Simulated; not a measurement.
Run this with the DFT code, driven from Python and show what comes out.

`c2hfo_methods.py`
```python
"""One geometry of C2HFO, method by method."""

import dft as az

geometry_ang = [
    ("F", [-0.6359, -0.8019, 1.5936]),
    ("C", [-0.2372, -0.3749, 0.4164]),
    ("C", [0.2142, 0.4945, -0.4103]),
    ("O", [0.0964, -0.7788, -0.8446]),
    ("H", [0.6124, 1.3875, -0.7966]),
]
mol = az.Crystal.molecule()
for symbol, xyz in geometry_ang:
    mol = mol.atom(symbol, xyz)

base = (
    mol.calculation()
    .basis(gaussian="def2-SVP")
    .scf(lower_state_search="light")
)

methods = ["mp2", "ccsd", "ccsd_t"]
batch = az.Session.batch([base.correlation(m).input() for m in methods])
reports = sorted(batch.plan().execute().molecular_reports, key=lambda each: each["member"])
print(f"Hartree-Fock reference {reports[0]['reference_energy_ev'] / 27.211386246:.6f} Ha")
best = reports[-1]["free_energy_ev"] - reports[-1]["reference_energy_ev"]
for method, each in zip(methods, reports):
    gained = each["free_energy_ev"] - each["reference_energy_ev"]
    print(f"{method:8s} total {each['free_energy_ev'] / 27.211386246:.6f} Ha  correlation {gained:9.4f} eV  ({100 * gained / best:.1f} % of the last)")
```

Output of `python c2hfo_methods.py`:
```text
Hartree-Fock reference -250.197539 Ha
mp2      total -250.814906 Ha  correlation  -16.7994 eV  (94.5 % of the last)
ccsd     total -250.830648 Ha  correlation  -17.2278 eV  (96.9 % of the last)
ccsd_t   total -250.850866 Ha  correlation  -17.7779 eV  (100.0 % of the last)
```

Notes:
- The settings weren't tested for convergence.
- The geometry is a force-field or estimated start, not a minimum of this method, and the basis set is short of its limit. A lower total doesn't mark the better method: functionals have no common bound, and MP2 and coupled cluster aren't variational.
- Inner cores stay frozen, so this is valence correlation.

The run behind this (5 atoms in its input) needed 3.9 s of wall time on one thread of Arm Neoverse V1. The host was shared, and the program was a development build.
